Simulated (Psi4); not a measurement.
**BNH3O (SMILES N[B]O) at U-wB97M-V/aug-cc-pVDZ**

What is the vertical doublet–quartet gap of BNH3O at U-wB97M-V/aug-cc-pVDZ? 

The calculation is run with Psi4 1.11.

3 further runs of the same task are left out: 3 set aside as unsound or not needed.

**1. Starting point**

BNH3O: 6 atoms, total charge 0, spin state doublet. SMILES: `N[B]O`. The coordinates come from a PBE0-D4/def2-TZVP relaxation. This is one conformer, not always the lowest.

Bond lengths: N1–B2 1.390 Å, B2–O3 1.359 Å, N1–H4 1.002 Å, N1–H5 1.010 Å, O3–H6 0.958 Å. Angles: N1–B2–O3 122.6°, B2–N1–H4 122.8°, B2–N1–H5 122.6°, B2–O3–H6 113.3°, H4–N1–H5 114.6°.

**2. A single-point energy at U-wB97M-V/aug-cc-pVDZ**

File input.json:

```json
{
  "schema_name": "qcschema_input",
  "schema_version": 1,
  "molecule": {
    "schema_name": "qcschema_molecule",
    "schema_version": 2,
    "symbols": ["N", "B", "O", "H", "H", "H"],
    "geometry": [-1.47644302, 0.34884344, -1.05900252, 0.06160507, -0.92672169, 0.64534147, 2.40033012, -0.0890061, 1.2937065, -3.20289681, -0.26418371, -1.54107165, -0.94278436, 1.97041743, -1.91240284, 3.2395575, -1.16029184, 2.48631266],
    "molecular_charge": 0,
    "molecular_multiplicity": 2,
    "fix_symmetry": "c1"
  },
  "driver": "energy",
  "model": {
    "method": "wb97m-v",
    "basis": "aug-cc-pVDZ"
  },
  "keywords": {
    "reference": "uks",
    "puream": true,
    "e_convergence": 1e-09,
    "d_convergence": 1e-08,
    "scf_type": "pk",
    "dft_radial_points": 99,
    "dft_spherical_points": 590,
    "maxiter": 200
  }
}
```

The run is started by

```sh
$ psi4 --qcschema input.json -n 1 --memory 1600MB
```

stdout:

```text
[...]
                   'protocols': {'error_correction': {'default_policy': True, 'policies': None},
                                 'native_files': 'none',
[...]
  Running in c1 symmetry.
[...]
  Nuclear repulsion =   61.438460125430481
[...]
  Multiplicity = 2
[...]
  Nalpha       = 12
  Nbeta        = 11
[...]
    Number of basis functions: 96
[...]
   @UKS iter   1:  -156.34164416207150   -5.60460e-01   8.49609e-03 DIIS/ADIIS
[...]
   @UKS iter  13:  -156.61591702488261   -2.41585e-12   3.75026e-09 DIIS
[...]
   @S^2 Observed:                7.518864136E-01
[...]
    Orbital Energies [Eh]
    ---------------------
    Alpha Occupied:
       1A    -19.373178     2A    -14.515257     3A     -6.944471
       4A     -1.165850     5A     -0.995577     6A     -0.688615
       7A     -0.619167     8A     -0.578441     9A     -0.530271
      10A     -0.488522    11A     -0.385056    12A     -0.272012
    Alpha Virtual:
      13A      0.019524    14A      0.026540    15A      0.037013
      16A      0.040975    17A      0.062137    18A      0.081908
      19A      0.092373    20A      0.126164    21A      0.144083
      22A      0.154103    23A      0.162338    24A      0.174555
      25A      0.185613    26A      0.198095    27A      0.205047
[...]
  @UKS Final Energy:  -156.61591702488261
   => Energetics <=
    Nuclear Repulsion Energy =             61.4384601254304812
    One-Electron Energy =                -334.1745860348494830
    Two-Electron Energy =                 130.7133982404988046
    DFT Exchange-Correlation Energy =     -14.6869856854291889
    Empirical Dispersion Energy =           0.0000000000000000
    VV10 Nonlocal Energy =                  0.0937963294667861
    Total Energy =                       -156.6159170248826058
[...]
 Multipole Moments:
 ------------------------------------------------------------------------------------
     Multipole            Electronic (a.u.)      Nuclear  (a.u.)        Total (a.u.)
 ------------------------------------------------------------------------------------
 L = 1.  Multiply by 2.5417464519 to convert [e a0] to [Debye]
 Dipole X            :          0.7339445           -0.8631956           -0.1292511
 Dipole Y            :         -0.8016233            0.8761906            0.0745673
 Dipole Z            :          0.9482850           -1.0687507           -0.1204657
 Magnitude           :                                                    0.1917762
[...]
```

The result, in JSON:

```text
{
 "driver": "energy",
 "model": {
  "method": "wb97m-v",
  "basis": "aug-cc-pVDZ"
 },
 "success": true,
 "return_result": -156.6159170248826,
 "properties": {
  "calcinfo_nbasis": 96,
  "calcinfo_nmo": 96,
  "calcinfo_nalpha": 12,
  "calcinfo_nbeta": 11,
  "calcinfo_natom": 6,
  "nuclear_repulsion_energy": 61.43846012543048,
  "return_energy": -156.6159170248826,
  "scf_one_electron_energy": -334.1745860348495,
  "scf_two_electron_energy": 130.7133982404988,
  "scf_vv10_energy": 0.09379632946678612,
  "scf_xc_energy": -14.686985685429189,
  "scf_dipole_moment": [-0.12925108715097222, 0.07456733386818848, -0.12046573111058856],
  "scf_total_energy": -156.6159170248826,
  "scf_iterations": 13
 }
}
```

Wall time 3.6 min (1 thread of Intel Xeon Platinum 8259CL at 2.50GHz (Skylake/Cascade Lake), shared host); peak memory 0.95 GiB.

**3. The quartet, same level**

File bh3no.xyz:

```xyz
6
BH3NO
N     -0.781300     0.184600    -0.560400
B      0.032600    -0.490400     0.341500
O      1.270200    -0.047100     0.684600
H     -1.694900    -0.139800    -0.815500
H     -0.498900     1.042700    -1.012000
H      1.714300    -0.614000     1.315700
```

File run.py:

```python
import psi4

psi4.set_memory('1600 MB')
psi4.set_num_threads(1)
psi4.core.set_output_file('run.log', False)

with open('bh3no.xyz') as f:
    atoms = ''.join(f.readlines()[2:])
m = psi4.geometry('0 4\n' + atoms + 'symmetry c1\nno_reorient\nno_com')

options = {'basis': 'aug-cc-pVDZ', 'reference': 'uks', 'puream': True, 'e_convergence': 1e-09, 'd_convergence': 1e-08, 'scf_type': 'pk', 'dft_radial_points': 99, 'dft_spherical_points': 590, 'maxiter': 200}
psi4.set_options(options)

energy_value = psi4.energy("wb97m-v", molecule=m)
print('E =', round(energy_value, 9))
```

The run is started by

```sh
$ python run.py
```

run.log:

```text
[...]
  Running in c1 symmetry.
[...]
  Nuclear repulsion =   61.438460054717602
[...]
  Multiplicity = 4
[...]
  Nalpha       = 13
  Nbeta        = 10
[...]
    Number of basis functions: 96
[...]
   @UKS iter   1:  -156.16643607384975   -3.85252e-01   6.47878e-03 DIIS/ADIIS
[...]
   @UKS iter  20:  -156.35601043540007   -2.10321e-12   4.35134e-09 DIIS
[...]
   @S^2 Observed:                3.754885465E+00
[...]
    Orbital Energies [Eh]
    ---------------------
    Alpha Occupied:
       1A    -19.378286     2A    -14.660934     3A     -6.910651
       4A     -1.172104     5A     -1.120766     6A     -0.741283
       7A     -0.723859     8A     -0.634901     9A     -0.567214
      10A     -0.531257    11A     -0.482197    12A     -0.268071
      13A     -0.124571
    Alpha Virtual:
      14A     -0.004170    15A      0.023341    16A      0.029728
      17A      0.058973    18A      0.059656    19A      0.077110
      20A      0.091515    21A      0.112667    22A      0.118827
      23A      0.139689    24A      0.146641    25A      0.168939
[...]
  @UKS Final Energy:  -156.35601043540007
   => Energetics <=
    Nuclear Repulsion Energy =             61.4384600547176021
    One-Electron Energy =                -333.0321171613949218
    Two-Electron Energy =                 129.7975238846319144
    DFT Exchange-Correlation Energy =     -14.6534217814275749
    Empirical Dispersion Energy =           0.0000000000000000
    VV10 Nonlocal Energy =                  0.0935445680728867
    Total Energy =                       -156.3560104354000657
[...]
 Multipole Moments:
 ------------------------------------------------------------------------------------
     Multipole            Electronic (a.u.)      Nuclear  (a.u.)        Total (a.u.)
 ------------------------------------------------------------------------------------
 L = 1.  Multiply by 2.5417464519 to convert [e a0] to [Debye]
 Dipole X            :         -8.8877996            8.2694415           -0.6183581
 Dipole Y            :          3.3556015           -2.3578113            0.9977902
 Dipole Z            :         -6.2204396            5.1961799           -1.0242597
 Magnitude           :                                                    1.5579024
[...]
```

On the terminal:

```text
Memory set to   1.490 GiB by Python driver.
  Threads set to 1 by Python driver.
E = -156.356010435
```

Run time: 5.3 min. Hardware: 1 thread of Intel Xeon Platinum 8259CL at 2.50GHz (Skylake/Cascade Lake), shared host; peak memory 0.94 GiB.

**4. Results**

Level: U-wB97M-V/aug-cc-pVDZ.

```
                                        quantity          value
                           doublet: total energy  -156.61592 Eh
                          doublet: dipole moment         0.49 D
     doublet: HOMO energy (highest over α and β)       -7.40 eV
      doublet: LUMO energy (lowest over α and β)       -0.09 eV
                                   doublet: ⟨S²⟩          0.752
                           quartet: total energy  -156.35601 Eh
                          quartet: dipole moment         3.96 D
     quartet: HOMO energy (highest over α and β)       -3.39 eV
                                   quartet: ⟨S²⟩          3.755
vertical energy of the quartet above the doublet       7.072 eV
```

**Reading.** At this shape the quartet lies 7.07 eV (163 kcal/mol) above the doublet.
